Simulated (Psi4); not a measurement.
# BF (SMILES [B]F) at wB97X-D/cc-pCVTZ (sweep point 4)

Aim: the vertical electron affinity of BF at wB97X-D/cc-pCVTZ (sweep point 4), from 2 runs. Input form: a Python script.

The calculation is run with Psi4 1.11.

### 1 The system as given

BF: 2 atoms, total charge 0, spin state singlet. As SMILES, `[B]F`. The shape is that of a PBE0-D4/def2-TZVP optimisation.

Bond lengths: B1–F2 1.263 Å.

### 2 The energy at wB97X-D/cc-pCVTZ (sweep point 4)

The input, calc.py:

```python
import psi4

psi4.set_memory(1600000000)
psi4.set_num_threads(1)
psi4.core.set_output_file('run.log', False)

geom = psi4.geometry("""
0 1
B      0.00000000     0.00000000    -0.01766894
F      0.00000000     0.00000000     2.36922523
units bohr
symmetry c1
""")

psi4.set_options({
    'basis': 'cc-pCVTZ',
    'reference': 'rks',
    'puream': True,
    'scf_type': 'pk',
    'dft_radial_points': 99,
    'dft_spherical_points': 590,
})

energy_value, wavefunction = psi4.energy("WB97X-D", return_wfn=True)
print('E =', round(energy_value, 9))
```

Launch:

```sh
$ python calc.py
```

run.log:

```text
[...]
  Running in c1 symmetry.
[...]
  Nuclear repulsion =   18.852951490513714
[...]
  Multiplicity = 1
[...]
  Nalpha       = 7
  Nbeta        = 7
[...]
    Number of basis functions: 86
[...]
   @RKS iter   1:  -124.65074874825602   -5.82344e-01   3.48225e-03 ADIIS/DIIS
[...]
   @RKS iter   7:  -124.67503604449188   -3.47257e-08   2.83666e-07 DIIS
[...]
    Orbital Energies [Eh]
    ---------------------
    Doubly Occupied:
       1A    -24.894220     2A     -6.960618     3A     -1.402759
       4A     -0.712727     5A     -0.620161     6A     -0.620161
       7A     -0.365808
[...]
  @RKS Final Energy:  -124.67503604449188
   => Energetics <=
    Nuclear Repulsion Energy =             18.8529514905137141
    One-Electron Energy =                -208.9577412520469011
    Two-Electron Energy =                  75.5715736967898692
    DFT Exchange-Correlation Energy =     -10.1418180609886939
    Empirical Dispersion Energy =          -0.0000019187598547
    VV10 Nonlocal Energy =                  0.0000000000000000
    Total Energy =                       -124.6750360444918755
[...]
 Multipole Moments:
 ------------------------------------------------------------------------------------
     Multipole            Electronic (a.u.)      Nuclear  (a.u.)        Total (a.u.)
 ------------------------------------------------------------------------------------
 L = 1.  Multiply by 2.5417464519 to convert [e a0] to [Debye]
 Dipole X            :          0.0000000            0.0000000            0.0000000
 Dipole Y            :         -0.0000000            0.0000000           -0.0000000
 Dipole Z            :          0.0868218            0.3254674            0.4122892
 Magnitude           :                                                    0.4122892
[...]
```

Standard output:

```text
E = -124.675036044
```

Run time: 6.3 s. Hardware: 1 thread of Intel Xeon at 2.70GHz, shared host; peak memory 0.6 GiB.

### 3 The doublet anion at the same level

The input, bf.py:

```python
import psi4

psi4.set_memory(1600000000)
psi4.set_num_threads(1)
psi4.set_output_file('bf.out', False)

geom = psi4.geometry("""
-1 2
B      0.00000000     0.00000000    -0.01766894
F      0.00000000     0.00000000     2.36922523
units au
symmetry c1
""")

options = {'reference': 'uks', 'puream': True, 'scf_type': 'pk', 'dft_radial_points': 99, 'dft_spherical_points': 590, 'maxiter': 100}
psi4.set_options(options)

e, wfn = psi4.energy("wb97x-d/cc-pCVTZ", return_wfn=True)
print(f'wb97x-d/cc-pCVTZ energy: {e:.10f} Eh')
```

Launch:

```sh
$ python bf.py
```

bf.out:

```text
[...]
  Running in c1 symmetry.
[...]
  Nuclear repulsion =   18.852951490513714
[...]
  Multiplicity = 2
[...]
  Nalpha       = 8
  Nbeta        = 7
[...]
    Number of basis functions: 86
[...]
   @UKS iter   1:  -124.52600999982302   -4.57605e-01   5.01237e-03 ADIIS/DIIS
[...]
   @UKS iter   8:  -124.62018051876971   -5.11928e-07   9.63603e-07 DIIS
[...]
   @S^2 Observed:                7.540414617E-01
[...]
    Orbital Energies [Eh]
    ---------------------
    Alpha Occupied:
       1A    -24.592398     2A     -6.628979     3A     -1.112346
       4A     -0.429642     5A     -0.343814     6A     -0.336916
       7A     -0.094855     8A      0.076696
    Alpha Virtual:
       9A      0.284251    10A      0.368342    11A      0.485543
      12A      0.497576    13A      0.503346    14A      0.694096
      15A      0.715025    16A      0.715689    17A      0.827467
      18A      0.831573    19A      0.840113    20A      1.146116
      21A      1.151027    22A      1.184982    23A      1.476924
      24A      1.574197    25A      1.588689    26A      1.712058
[...]
  @UKS Final Energy:  -124.62018051876971
   => Energetics <=
    Nuclear Repulsion Energy =             18.8529514905137141
    One-Electron Energy =                -213.0204563732415295
    Two-Electron Energy =                  79.8085264077952701
    DFT Exchange-Correlation Energy =     -10.2612001250773019
    Empirical Dispersion Energy =          -0.0000019187598547
    VV10 Nonlocal Energy =                  0.0000000000000000
    Total Energy =                       -124.6201805187697147
[...]
 Multipole Moments:
 ------------------------------------------------------------------------------------
     Multipole            Electronic (a.u.)      Nuclear  (a.u.)        Total (a.u.)
 ------------------------------------------------------------------------------------
 L = 1.  Multiply by 2.5417464519 to convert [e a0] to [Debye]
 Dipole X            :          0.0000000            0.0000000            0.0000000
 Dipole Y            :          0.0000000            0.0000000            0.0000000
 Dipole Z            :          1.6449802            0.3254674            1.9704476
 Magnitude           :                                                    1.9704476
[...]
```

The script printed:

```text
wb97x-d/cc-pCVTZ energy: -124.6201805188 Eh
```

It took 9 s on 1 thread of Intel Xeon at 2.70GHz, shared host; peak memory 0.6 GiB.

### 4 Summary of results

At wB97X-D/cc-pCVTZ (sweep point 4):

```
                                         quantity          value
                         singlet BF: total energy  -124.67504 Eh
                        singlet BF: dipole moment         1.05 D
                          singlet BF: HOMO energy       -9.95 eV
                          singlet BF: LUMO energy        0.93 eV
                        singlet BF: HOMO–LUMO gap       10.88 eV
                    singlet BF: dispersion energy   -0.01 kJ/mol
                      doublet anion: total energy  -124.62018 Eh
doublet anion: HOMO energy (highest over α and β)        2.09 eV
 doublet anion: LUMO energy (lowest over α and β)        7.73 eV
                 doublet anion: dispersion energy   -0.01 kJ/mol
                              doublet anion: ⟨S²⟩          0.754
vertical electron affinity (to the doublet anion)      -1.493 eV
```

The anion lies 1.49 eV (34 kcal/mol) above the neutral: the electron isn't bound at this level, and such a value depends on the basis. Without diffuse functions anions come out too high. The HOMO (doublet anion) lies at positive energy, 2.09 eV; only total energies tell whether the electron is bound.
